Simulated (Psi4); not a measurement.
# SiH4O2 (Si(OH)2H2) at MP2/cc-pVDZ (density fitting, density fitting for correlation, sweep point 7), part 2 of 2

Psi4 1.11. The steps go on from the part before.

**3. The triplet, same level**

Contents of job.py:

```python
import psi4

psi4.set_memory('1600 MB')
psi4.set_num_threads(1)
psi4.core.set_output_file('run.log', False)

mol = psi4.geometry("""
0 3
Si    -0.252250     0.063680    -0.346570
O     -0.197710     0.044490     1.286260
H     -0.995730     0.127050     1.796570
O      1.284180    -0.072860    -0.831830
H      1.933660    -0.433900    -0.234220
H     -0.726770     1.342670    -0.855030
H     -1.045380    -1.071130    -0.815180
symmetry c1
""")

options = {'reference': 'uhf', 'puream': True, 'scf_type': 'df', 'num_frozen_docc': 7, 'd_convergence': 1e-10, 'e_convergence': 1e-10, 'maxiter': 150}
psi4.set_options(options)

energy_value = psi4.energy("mp2/cc-pVDZ", molecule=mol)
print('E =', round(energy_value, 9))
```

Started as:

```console
$ python job.py
```

run.log:

```text
=> Loading Basis Set <=

    Name: CC-PVDZ
    Role: ORBITAL
    Keyword: BASIS

         ---------------------------------------------------------
                                   SCF
                              UHF Reference
                        1 Threads,   1525 MiB Core
         ---------------------------------------------------------

  ==> Geometry <==

    Molecular point group: c1
    Full point group: C1

    Geometry (in Angstrom), charge = 0, multiplicity = 3:

       Center              X                  Y                   Z               Mass
    ------------   -----------------  -----------------  -----------------  -----------------
         SI          -0.400380552347     0.043488626468    -0.306942258958    27.976926534650
         O           -0.345840552347     0.024298626468     1.325887741042    15.994914619570
         H           -1.143860552347     0.106858626468     1.836197741042     1.007825032230
         O            1.136049447653    -0.093051373532    -0.792202258958    15.994914619570
         H            1.785529447653    -0.454091373532    -0.194592258958     1.007825032230
         H           -0.874900552347     1.322478626468    -0.815402258958     1.007825032230
         H           -1.193510552347    -1.091321373532    -0.775552258958     1.007825032230

  Running in c1 symmetry.

  Rotational constants: A =      0.73661  B =      0.26826  C =      0.21175 [cm^-1]
  Rotational constants: A =  22083.10920  B =   8042.10488  C =   6348.24858 [MHz]
  Nuclear repulsion =  122.218765821461602

  Charge       = 0
  Multiplicity = 3
  Electrons    = 34
  Nalpha       = 18
  Nbeta        = 16

  ==> Algorithm <==

  SCF Algorithm Type is DF.
  DIIS enabled.
  MOM disabled.
  Fractional occupation disabled.
  Guess Type is SAD.
  Energy threshold   = 1.00e-10
  Density threshold  = 1.00e-10
  Integral threshold = 1.00e-12

  ==> Primary Basis <==

  Basis Set: CC-PVDZ
    Blend: CC-PVDZ
    Number of shells: 32
    Number of basis functions: 66
    Number of Cartesian functions: 69
    Spherical Harmonics?: true
    Max angular momentum: 2

   => Loading Basis Set <=

    Name: (CC-PVDZ AUX)
    Role: JKFIT
    Keyword: DF_BASIS_SCF

  ==> Integral Setup <==

  DFHelper Memory: AOs need 0.013 GiB; user supplied 1.118 GiB.
  SCF_SUBTYPE=INCORE selected. In-core MEM_DF algorithm will be used.
  Using in-core AOs.

  ==> MemDFJK: Density-Fitted J/K Matrices <==

    J tasked:                   Yes
    K tasked:                   Yes
    wK tasked:                   No
    Memory [MiB]:              1144
    Algorithm:                 Core
    Schwarz Cutoff:           1E-12
    Mask sparsity (%):       0.0000
    Fitting Condition:        1E-10

   => Auxiliary Basis Set <=

  Basis Set: (CC-PVDZ AUX)
    Blend: CC-PVDZ-JKFIT
    Number of shells: 120
    Number of basis functions: 344
    Number of Cartesian functions: 392
    Spherical Harmonics?: true
    Max angular momentum: 3

  Minimum eigenvalue in the overlap matrix is 1.7079157433E-02.
  Reciprocal condition number of the overlap matrix is 4.2225056018E-03.
    Using symmetric orthogonalization.

  ==> Pre-Iterations <==

  SCF Guess: Superposition of Atomic Densities via on-the-fly atomic UHF (no occupation information).

   -------------------------
    Irrep   Nso     Nmo
   -------------------------
     A         66      66
   -------------------------
    Total      66      66
   -------------------------

  ==> Iterations <==

                           Total Energy        Delta E     RMS |[F,P]|

   @DF-UHF iter SAD:  -440.24308800979344   -4.40243e+02   0.00000e+00
   @DF-UHF iter   1:  -440.60074980422718   -3.57662e-01   8.35671e-03 ADIIS/DIIS
   @DF-UHF iter   2:  -440.68810732829809   -8.73575e-02   5.71238e-03 ADIIS/DIIS
   @DF-UHF iter   3:  -440.74157137822942   -5.34640e-02   7.44039e-04 ADIIS/DIIS
   @DF-UHF iter   4:  -440.74488619181045   -3.31481e-03   2.68052e-04 ADIIS/DIIS
   @DF-UHF iter   5:  -440.74580057273715   -9.14381e-04   1.76427e-04 ADIIS/DIIS
   @DF-UHF iter   6:  -440.74641066114566   -6.10088e-04   1.45405e-04 ADIIS/DIIS
   @DF-UHF iter   7:  -440.74686672314363   -4.56062e-04   1.20064e-04 ADIIS/DIIS
   @DF-UHF iter   8:  -440.74770329346023   -8.36570e-04   9.88038e-05 DIIS
   @DF-UHF iter   9:  -440.74865934959359   -9.56056e-04   7.49324e-05 DIIS
   @DF-UHF iter  10:  -440.74916387278984   -5.04523e-04   5.35479e-05 DIIS
   @DF-UHF iter  11:  -440.74954519889502   -3.81326e-04   3.63123e-05 DIIS
   @DF-UHF iter  12:  -440.74955304516931   -7.84627e-06   2.73904e-05 DIIS
   @DF-UHF iter  13:  -440.74960493619238   -5.18910e-05   2.39849e-05 DIIS
   @DF-UHF iter  14:  -440.74962323294767   -1.82968e-05   2.10531e-05 DIIS
   @DF-UHF iter  15:  -440.74964928098473   -2.60480e-05   1.77070e-05 DIIS
   @DF-UHF iter  16:  -440.74967649044942   -2.72095e-05   1.09132e-05 DIIS
   @DF-UHF iter  17:  -440.74968317041345   -6.67996e-06   4.87648e-06 DIIS
   @DF-UHF iter  18:  -440.74968336528326   -1.94870e-07   3.60717e-06 DIIS
   @DF-UHF iter  19:  -440.74968363958413   -2.74301e-07   1.24010e-06 DIIS
   @DF-UHF iter  20:  -440.74968367682146   -3.72373e-08   9.32266e-07 DIIS
   @DF-UHF iter  21:  -440.74968370219057   -2.53691e-08   7.63097e-07 DIIS
   @DF-UHF iter  22:  -440.74968372782240   -2.56318e-08   6.40942e-07 DIIS
   @DF-UHF iter  23:  -440.74968375770607   -2.98837e-08   5.14725e-07 DIIS
   @DF-UHF iter  24:  -440.74968377694563   -1.92396e-08   3.28146e-07 DIIS
   @DF-UHF iter  25:  -440.74968378803015   -1.10845e-08   2.35105e-07 DIIS
   @DF-UHF iter  26:  -440.74968379024250   -2.21235e-09   1.22673e-07 DIIS
   @DF-UHF iter  27:  -440.74968379151693   -1.27443e-09   6.92727e-08 DIIS
   @DF-UHF iter  28:  -440.74968379179631   -2.79385e-10   3.10019e-08 DIIS
   @DF-UHF iter  29:  -440.74968379184662   -5.03064e-11   1.84826e-08 DIIS
   @DF-UHF iter  30:  -440.74968379186174   -1.51203e-11   1.02343e-08 DIIS
   @DF-UHF iter  31:  -440.74968379186782   -6.08225e-12   6.69336e-09 DIIS
   @DF-UHF iter  32:  -440.74968379187163   -3.80851e-12   3.16888e-09 DIIS
   @DF-UHF iter  33:  -440.74968379187260   -9.66338e-13   1.22244e-09 DIIS
   @DF-UHF iter  34:  -440.74968379187254    5.68434e-14   4.62625e-10 DIIS
   @DF-UHF iter  35:  -440.74968379187249    5.68434e-14   2.44539e-10 DIIS
   @DF-UHF iter  36:  -440.74968379187283   -3.41061e-13   1.01006e-10 DIIS
   @DF-UHF iter  37:  -440.74968379187243    3.97904e-13   3.90189e-11 DIIS
  Energy and wave function converged.

  ==> Post-Iterations <==

   @Spin Contamination Metric:   3.366635806E-02
   @S^2 Expected:                2.000000000E+00
   @S^2 Observed:                2.033666358E+00
   @S   Expected:                1.000000000E+00
   @S   Observed:                1.000000000E+00

    Orbital Energies [Eh]
    ---------------------

    Alpha Occupied:

       1A    -68.838634     2A    -20.578399     3A    -20.569878
       4A     -6.181598     5A     -4.291661     6A     -4.289410
       7A     -4.287248     8A     -1.382795     9A     -1.353906
      10A     -0.817461    11A     -0.723798    12A     -0.689661
      13A     -0.639489    14A     -0.569218    15A     -0.562390
      16A     -0.537683    17A     -0.522830    18A     -0.113370

    Alpha Virtual:

      19A      0.166763    20A      0.178391    21A      0.232756
      22A      0.252941    23A      0.265639    24A      0.371841
      25A      0.412182    26A      0.518345    27A      0.534494
      28A      0.559860    29A      0.569172    30A      0.587276
      31A      0.655335    32A      0.865101    33A      0.905674
      34A      0.978190    35A      1.026553    36A      1.037679
      37A      1.235535    38A      1.269093    39A      1.318233
      40A      1.331753    41A      1.385637    42A      1.467569
      43A      1.493689    44A      1.532814    45A      1.629167
      46A      1.667321    47A      1.681945    48A      1.728490
      49A      1.752489    50A      1.838612    51A      2.051389
      52A      2.119539    53A      2.214118    54A      2.238421
      55A      2.467003    56A      2.487005    57A      3.031317
      58A      3.073827    59A      3.143206    60A      3.211764
      61A      3.284999    62A      3.297190    63A      3.452461
      64A      3.490447    65A      4.024122    66A      4.050422

    Beta Occupied:

       1A    -68.837585     2A    -20.571773     3A    -20.556993
       4A     -6.180787     5A     -4.289294     6A     -4.285573
       7A     -4.281961     8A     -1.360791     9A     -1.320231
      10A     -0.776449    11A     -0.714606    12A     -0.578567
      13A     -0.559703    14A     -0.534815    15A     -0.475074
      16A     -0.463194

    Beta Virtual:

      17A     -0.117376    18A      0.177759    19A      0.186860
      20A      0.229248    21A      0.252348    22A      0.279197
      23A      0.294709    24A      0.412636    25A      0.475311
      26A      0.527395    27A      0.582572    28A      0.595046
      29A      0.602692    30A      0.621333    31A      0.710917
      32A      0.872674    33A      0.917706    34A      0.994026
      35A      1.077355    36A      1.118345    37A      1.265091
      38A      1.280557    39A      1.347444    40A      1.366249
      41A      1.401274    42A      1.479251    43A      1.534223
      44A      1.561787    45A      1.660790    46A      1.679988
      47A      1.710347    48A      1.761575    49A      1.795879
      50A      1.877420    51A      2.095815    52A      2.130162
      53A      2.258840    54A      2.266750    55A      2.472035
      56A      2.495401    57A      3.047319    58A      3.096191
      59A      3.157165    60A      3.231558    61A      3.298262
      62A      3.315813    63A      3.459920    64A      3.502031
      65A      4.029759    66A      4.061185

    Final Occupation by Irrep:
              A
    DOCC [    16 ]
    SOCC [     2 ]
    NA   [    18 ]
    NB   [    16 ]

  @DF-UHF Final Energy:  -440.74968379187243

   => Energetics <=

    Nuclear Repulsion Energy =            122.2187658214616022
    One-Electron Energy =                -853.2000748862484443
    Two-Electron Energy =                 290.2316252729144139
    Total Energy =                       -440.7496837918724282

  UHF NO Occupations:
  HONO-2 :   16  A 1.9879228
  HONO-1 :   17  A 1.0000000
  HONO-0 :   18  A 1.0000000
  LUNO+0 :   19  A 0.0120772
  LUNO+1 :   20  A 0.0036242
  LUNO+2 :   21  A 0.0005544
  LUNO+3 :   22  A 0.0004502

Computation Completed

Properties will be evaluated at   0.000000,   0.000000,   0.000000 [a0]

Properties computed using the SCF density matrix

 Multipole Moments:

 ------------------------------------------------------------------------------------
     Multipole            Electronic (a.u.)      Nuclear  (a.u.)        Total (a.u.)
 ------------------------------------------------------------------------------------

 L = 1.  Multiply by 2.5417464519 to convert [e a0] to [Debye]
 Dipole X            :          1.2689161           -1.3424591           -0.0735430
 Dipole Y            :         -0.2703935           -0.1081995           -0.3785930
 Dipole Z            :          0.1873106            0.0433564            0.2306669
 Magnitude           :                                                    0.4493868

 ------------------------------------------------------------------------------------

	total time  =          1 seconds =       0.02 minutes

  //>>>>>>>>>>>>>>>>>>>>>>>>>>>>>>>>>>>//
  //               DFMP2               //
  //<<<<<<<<<<<<<<<<<<<<<<<<<<<<<<<<<<<//

   => Loading Basis Set <=

    Name: (CC-PVDZ AUX)
    Role: RIFIT
    Keyword: DF_BASIS_MP2

	 --------------------------------------------------------
	                          DF-MP2
	      2nd-Order Density-Fitted Moller-Plesset Theory
	              UMP2 Wavefunction,   1 Threads

	 --------------------------------------------------------

	 --------------------------------------------------------
	                 NBF =    66, NAUX =   244
	 --------------------------------------------------------
	   CLASS    FOCC     OCC    AOCC    AVIR     VIR    FVIR
	   ALPHA       7      18      11      48      48       0
	    BETA       7      16       9      50      50       0
	 --------------------------------------------------------

	-----------------------------------------------------------
	 ==================> DF-MP2 Energies <====================
	-----------------------------------------------------------
	 Reference Energy          =    -440.7496837918724282 [Eh]
	 Singles Energy            =      -0.0000000000000000 [Eh]
	 Same-Spin Energy          =      -0.1276308618649963 [Eh]
	 Opposite-Spin Energy      =      -0.3587249530829383 [Eh]
	 Correlation Energy        =      -0.4863558149479347 [Eh]
	 Total Energy              =    -441.2360396068203841 [Eh]
	-----------------------------------------------------------
	 ================> DF-SCS-MP2 Energies <==================
	-----------------------------------------------------------
	 SCS Same-Spin Scale       =       0.3333333333333333 [-]
	 SCS Opposite-Spin Scale   =       1.2000000000000000 [-]
	 SCS Same-Spin Energy      =      -0.0425436206216654 [Eh]
	 SCS Opposite-Spin Energy  =      -0.4304699436995260 [Eh]
	 SCS Correlation Energy    =      -0.4730135643211915 [Eh]
	 SCS Total Energy          =    -441.2226973561936347 [Eh]
	-----------------------------------------------------------

	total time  =          0 seconds =       0.00 minutes
```

Standard output:

```text
E = -441.236039607
```

It took 2.4 s on 1 thread of Intel Xeon Platinum 8375C at 2.90GHz (Ice Lake), shared host; peak memory 0.26 GiB.

**4. Summary of results**

The summary covers parts 1 to 2.

Level: MP2/cc-pVDZ (density fitting, density fitting for correlation, sweep point 7), 7 core orbitals frozen.

| quantity | value |
| --- | --- |
| singlet: total energy | -441.54303 Eh |
| singlet: HOMO energy (Hartree–Fock orbitals) | -11.99 eV |
| singlet: LUMO energy (Hartree–Fock orbitals) | 4.56 eV |
| singlet: HOMO–LUMO gap (Hartree–Fock orbitals) | 16.55 eV |
| singlet: correlation energy (7 core orbitals frozen) | -474.8 mEh |
| triplet: total energy | -441.23604 Eh |
| triplet: HOMO energy (Hartree–Fock orbitals) (highest over α and β) | -3.08 eV |
| triplet: correlation energy (7 core orbitals frozen) | -486.4 mEh |
| triplet: ⟨S²⟩ of the reference determinant | 2.034 |
| vertical energy of the triplet above the singlet | 8.354 eV |

At this shape the triplet lies 8.35 eV (193 kcal/mol) above the singlet.
